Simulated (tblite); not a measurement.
C4H5F2 (doublet state).
Structure used (GFN2-xTB), in Å, numbered top down from 1:
```
atom  x, y, z in Å
F1     1.8051   -0.9036   -0.5791
C2     1.4649    0.0432    0.3647
F3     2.0970    1.1791   -0.0222
C4     0.0110    0.2331    0.4547
C5    -1.1053   -0.6753    0.1946
C6    -0.9887    0.6582   -0.5276
H7     1.9196   -0.2874    1.3142
H8    -0.9121   -1.6010   -0.3354
H9    -1.8857   -0.7648    0.9375
H10   -1.6932    1.4308   -0.2533
H11   -0.7070    0.6904   -1.5742
```

Computed with GFN2-xTB (tblite): harmonic, unscaled wavenumbers at the GFN2-xTB geometry, gas phase. This tight-binding method is rough: wavenumbers can miss measured ones by several per cent, in bad cases by 10 to 20. One conformer, not necessarily the lowest. Open shells enter through the occupations alone, without spin polarisation, and single modes of such species can be off by tens of per cent.

Harmonic wavenumbers (cm⁻¹): 33.9, 140.7, 190.9, 427.5, 446.1, 578.1, 752.8, 790.1, 857.4, 896.2, 989.9, 1027.3, 1035.2, 1057.0, 1062.7, 1099.9, 1110.6, 1239.2, 1266.0, 1404.4, 1409.3, 1509.9, 2860.0, 3024.7, 3030.9, 3059.7, 3065.4.

A = 6631, B = 2731, C = 2258 MHz; mass 91.036 u (most abundant isotopes); point group C1, symmetry number 1; spin multiplicity 2.

Problem. Zero-point energy?

Solution. Half the sum of the wavenumbers: 17183 cm⁻¹ = 205.55 kJ/mol.

Problem. Entropy at 500 K, 1 bar (ideal gas, RRHO, classical rotation)?

Solution. Translation 175.87, rotation 117.18, vibration 103.41, spin (R ln 2) 5.76: S = 402.2 J/(mol K).

Problem. And Cp and H(500 K) − H(0)?

Solution. Cp = 142.59 J/(mol K), of which vibrations give 109.33 (their classical limit is 27 R = 224.5); H(500 K) − H(0) = 43.11 kJ/mol without the zero-point energy, 26.48 from vibrations.

Problem. Blend soft modes into free rotors: weight 1/[1 + (100 cm⁻¹/ν̃)⁴] for the oscillator and the rest for a rotor with moment μB/(μ + B), μ = h/(8π²ν), B = 10⁻⁴⁴ kg m². What vibrational entropy results?

Solution. 93.66 J/(mol K) in place of 103.41, which changes −T·S at 500 K by +4.87 kJ/mol.

Problem. Which modes carry the vibrational entropy at 500 K?

Solution. 33.9 cm⁻¹: 27.67; 140.7 cm⁻¹: 15.89; 190.9 cm⁻¹: 13.40; 427.5 cm⁻¹: 7.10; 446.1 cm⁻¹: 6.79; 578.1 cm⁻¹: 4.98 J/(mol K); the other 21 give 27.58 together.

Hindered rotation and anharmonicity are outside this model. Other conformers, if any are populated, would add a mixing term that is left out. The structure is chiral; the term R ln 2 for an equal mix with its mirror image is left out.

Timing: the GFN2-xTB harmonic vibrations run behind this (11 atoms in its input) took 0.57 s of wall time on one thread of Intel Xeon at 2.5 GHz, with a peak memory of 0.18 GiB. The host was shared, so the time is rough.
